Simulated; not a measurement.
Diamond, treated with HSE06 (PAW).

An unreconstructed slab of the (111) face, at its r²SCAN geometry and run without spin polarisation, has 12 atoms, two equal faces of 5.489 Å² each and an energy of -3005.9627 eV. A bulk cell of 6 atoms with the same orientation and in-plane k mesh has -1505.3113 eV. Energies are extrapolated to zero smearing.

Run with plane-wave cutoff 500 eV, 12×12×1 k mesh (along the axes of the cell as run), gaussian smearing 0.02 eV, scalar-relativistic PAW data made under PBE.

Worked out: γ = (E_slab − N E_bulk per atom)/2A = [-3005.9627 − 12 × (-1505.3113/6)]/(2 × 5.489) = 0.4245 eV/Å². With 16.022 J/m² per eV/Å² this is 6.80 J/m², or 2.33 eV per surface cell and face. Each surface atom keeps a half-filled dangling bond, so a spin-polarised state, which was not tried, may lie lower.

Note: the run warned that the count of filled bands differs between k points; the run warned that its SCF threshold was loose for the stress; the run warned that its exchange threshold was loose for the stress.

The program is an electronic-structure code.
